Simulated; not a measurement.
Ideal-gas functions of `[NH2][AlH][SiH3]` at 400 K and 1 bar, from a frequency run at PBE0-D4/def2-TZVP.

Molar mass 75.12 g/mol, point group Cs (symmetry number 1), electronic degeneracy 1, moments of inertia 29.241, 172.73, 196.194 u Å². Harmonic wavenumbers (cm⁻¹, unscaled): 56, 131, 297, 374, 432, 447, 468, 535, 574, 733, 816, 872, 938, 939, 1568, 1918, 2191, 2198, 2200, 3602, 3693.

Use S(trans) = R[1.5 ln M + 2.5 ln T − 1.1517]; rotational temperatures θ = 24.2544 K / I; S(rot) = R[ln(√π/σ · √(T³/θAθBθC)) + 1.5]; for each mode x = 1.438777 ν̃/T, S = R[x/(eˣ − 1) − ln(1 − e⁻ˣ)] and H = RT x/(eˣ − 1); 1 cm⁻¹ = 0.0119627 kJ/mol; R = 8.31446 J/(mol·K).

Problem. By hand: the entropy, in J/(mol·K).

Solution. Translation 168.8. Rotation: θ = 0.8295, 0.1404, 0.1236 K, giving 109.6. Vibration, mode by mode: 21.65, 14.65, 8.15, 6.45, 5.44, 5.21, 4.90, 4.05, 3.62, 2.31, 1.82, 1.55, 1.28, 1.28, 0.20, 0.07, 0.03, 0.03, 0.03, 0.00, 0.00, in all 82.7. Electronic 0.0. Sum 361.1 J/(mol·K).

Problem. By hand: H − E and G − E in kJ/mol, counted from the electronic energy.

Solution. Zero-point energy ½ × 24982 × 0.0119627 = 149.4; thermal vibration 17.7; translation, rotation and pV give 4 RT = 13.3. H − E = 180.4 kJ/mol, and G − E = 180.4 − 400 × 361.1/1000 = 36.0 kJ/mol.

Vibration gives 23 % of the entropy, 36.3 J/(mol·K) of it from the modes under 150 cm⁻¹: soft modes count most, and the harmonic formula is weakest for them. The sum counts one conformer and one mirror image; others add a mixing term.

Wall-clock times of runs on this molecule (9 atoms): PBE0-D4/def2-TZVP relaxation, 23 s; PBE0-D4/def2-TZVP vibrational analysis, 72 s. They ran on 2 threads of AMD EPYC 7B13. The hosts were shared, and the program was a development build.
